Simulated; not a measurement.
Born–Oppenheimer molecular dynamics of CH5B (7 atoms, charge 0, multiplicity 1). It starts from a relaxed structure.

Method: RKS PBE-D4/def2-SVP.

```
ensemble                      : NVE (velocity Verlet)
time step                     : 0.5 fs
steps asked                   : 250
starting velocities drawn for : 200 K
seed                          : 301321
```

Frames 10 fs apart, positions in Å, forces in eV/Å.

Velocities at 5 fs (Å/ps):

```
B 0.35 0.94 -1.59
C 0.60 2.03 2.20
H -2.38 -11.63 -6.43
H -6.48 9.72 -4.33
H -3.50 -17.91 4.41
H -3.16 -14.38 -9.45
H 4.55 -0.14 6.59
```

```xyz
7
Properties=species:S:1:pos:R:3:forces:R:3 time_fs=5 energy_less_start_eV=0.066 T=98
B 0.008 -0.013 0.012 -0.48 -0.19 0.22
C -0.019 -0.079 1.587 0.82 0.47 -0.39
H -0.986 -0.459 1.979 0.16 0.28 0.24
H 0.872 -0.568 2.053 -0.38 -0.20 -0.14
H 0.166 1.005 1.895 -0.56 -0.48 -0.14
H 1.018 -0.178 -0.649 0.08 0.12 0.05
H -1.051 0.196 -0.597 0.36 0.01 0.16
7
Properties=species:S:1:pos:R:3:forces:R:3 time_fs=15 energy_less_start_eV=0.069 T=94
B 0.010 -0.018 0.015 -0.76 0.11 -0.03
C -0.003 -0.066 1.577 0.21 0.43 0.69
H -0.955 -0.468 1.993 -0.01 -0.05 -0.18
H 0.845 -0.642 2.045 -0.31 0.55 -0.15
H -0.029 1.017 1.989 0.29 -1.03 -0.51
H 0.982 -0.252 -0.668 0.21 -0.01 0.00
H -1.042 0.255 -0.581 0.36 0.00 0.16
7
Properties=species:S:1:pos:R:3:forces:R:3 time_fs=25 energy_less_start_eV=0.059 T=109
B -0.008 -0.025 0.024 0.61 0.27 -0.14
C 0.007 -0.067 1.568 0.18 0.57 1.02
H -0.944 -0.519 1.919 -0.08 -0.10 0.20
H 0.882 -0.565 2.079 -0.50 0.32 -0.35
H -0.075 1.012 1.975 0.12 -0.97 -0.49
H 0.995 -0.302 -0.611 -0.07 -0.10 -0.13
H -0.979 0.373 -0.574 -0.26 0.00 -0.11
7
Properties=species:S:1:pos:R:3:forces:R:3 time_fs=35 energy_less_start_eV=0.054 T=117
B -0.001 -0.012 0.019 0.60 -0.49 0.16
C -0.005 -0.077 1.582 0.94 0.80 -0.22
H -0.904 -0.598 1.939 -0.34 -0.01 0.32
H 0.926 -0.473 2.065 -0.48 0.01 -0.19
H -0.088 1.020 1.879 -0.18 -0.65 0.05
H 0.956 -0.416 -0.646 -0.20 0.18 0.09
H -0.953 0.438 -0.560 -0.32 0.15 -0.20
7
Properties=species:S:1:pos:R:3:forces:R:3 time_fs=45 energy_less_start_eV=0.076 T=82
B 0.014 -0.017 0.017 -0.55 -0.08 -0.16
C -0.005 -0.070 1.575 0.67 -0.01 -0.02
H -0.859 -0.571 2.046 -0.58 -0.54 -0.19
H 0.907 -0.488 2.057 -0.08 0.27 0.00
H -0.228 0.957 1.928 0.36 0.36 0.08
H 0.901 -0.457 -0.703 0.03 0.06 0.23
H -0.941 0.506 -0.555 0.15 -0.06 0.06
7
Properties=species:S:1:pos:R:3:forces:R:3 time_fs=55 energy_less_start_eV=0.074 T=86
B -0.003 -0.030 0.016 -0.08 0.69 0.15
C 0.002 -0.058 1.581 0.60 -0.57 -0.63
H -0.869 -0.672 1.866 -0.30 -0.12 0.34
H 0.914 -0.419 2.088 0.05 -0.40 -0.12
H -0.153 0.935 1.979 -0.56 0.98 0.32
H 0.908 -0.479 -0.639 0.07 -0.22 -0.21
H -0.920 0.567 -0.568 0.22 -0.36 0.16
7
Properties=species:S:1:pos:R:3:forces:R:3 time_fs=65 energy_less_start_eV=0.061 T=106
B 0.000 -0.014 0.025 -0.04 -0.22 0.04
C 0.017 -0.041 1.580 -0.19 -1.12 -0.94
H -0.859 -0.704 1.800 -0.05 -0.05 0.01
H 0.891 -0.529 2.030 0.27 0.22 0.30
H -0.283 0.898 2.006 -0.10 1.05 0.72
H 0.847 -0.597 -0.618 0.12 -0.04 -0.15
H -0.924 0.492 -0.585 -0.01 0.16 0.02
7
Properties=species:S:1:pos:R:3:forces:R:3 time_fs=75 energy_less_start_eV=0.066 T=99
B 0.006 -0.013 0.024 0.11 -0.49 -0.10
C 0.014 -0.034 1.569 -0.13 -0.95 0.19
H -0.852 -0.748 1.773 0.44 0.15 -0.17
H 0.897 -0.445 2.080 0.21 -0.25 -0.04
H -0.294 0.835 2.134 -0.37 1.00 0.16
H 0.783 -0.693 -0.644 -0.03 0.19 0.16
H -0.897 0.517 -0.565 -0.23 0.35 -0.21
7
Properties=species:S:1:pos:R:3:forces:R:3 time_fs=85 energy_less_start_eV=0.045 T=131
B -0.005 -0.025 0.014 0.40 0.13 0.42
C 0.014 -0.031 1.589 -0.37 -0.88 -0.95
H -0.775 -0.862 1.719 0.41 0.67 0.15
H 0.933 -0.419 2.061 0.08 0.02 0.08
H -0.346 0.894 2.060 -0.22 0.06 0.23
H 0.775 -0.727 -0.636 -0.32 0.12 0.13
H -0.824 0.674 -0.564 0.01 -0.12 -0.07
7
Properties=species:S:1:pos:R:3:forces:R:3 time_fs=95 energy_less_start_eV=0.041 T=137
B -0.001 -0.017 0.033 -0.21 0.20 -0.76
C 0.015 -0.042 1.567 -0.88 -0.27 0.82
H -0.728 -0.870 1.845 0.50 0.37 -0.34
H 0.965 -0.348 2.052 -0.08 0.13 0.00
H -0.460 0.854 2.032 0.40 -0.09 0.06
H 0.670 -0.785 -0.625 0.12 -0.11 -0.04
H -0.732 0.751 -0.604 0.15 -0.22 0.25
7
Properties=species:S:1:pos:R:3:forces:R:3 time_fs=105 energy_less_start_eV=0.047 T=128
B 0.008 -0.012 0.015 -0.52 0.21 0.26
C -0.009 -0.049 1.574 0.05 0.62 0.71
H -0.628 -0.945 1.869 0.17 0.30 -0.08
H 0.992 -0.225 2.034 -0.02 -0.29 -0.20
H -0.400 0.864 2.114 -0.10 -0.58 -0.47
H 0.597 -0.865 -0.596 0.25 -0.20 -0.23
H -0.668 0.803 -0.603 0.16 -0.06 0.00
7
Properties=species:S:1:pos:R:3:forces:R:3 time_fs=115 energy_less_start_eV=0.071 T=91
B -0.003 -0.014 0.006 0.18 -0.15 0.76
C -0.011 -0.040 1.596 -0.32 0.51 -0.91
H -0.530 -0.977 1.873 -0.29 -0.20 0.14
H 1.031 -0.267 1.915 -0.01 0.37 0.29
H -0.516 0.842 2.100 0.66 -0.73 -0.21
H 0.582 -0.907 -0.597 -0.08 0.06 0.06
H -0.535 0.858 -0.641 -0.14 0.15 -0.13
```

Of the whole run (125 fs, mean temperature of the second half 109 K): The conserved energy stayed within 0.13 meV per atom of its start (net change 0.11 meV per atom), so the integration is sound. Over the second half the temperature averaged 0.54 of the 200 K drawn at the start: a run that starts near a minimum puts about half its kinetic energy into the potential. A run of 0.12 ps of so small a system gives no equilibrium averages.

The run took 3 min on 1 thread of Arm Neoverse V2, with other jobs on the host, peak memory 0.084 GiB.
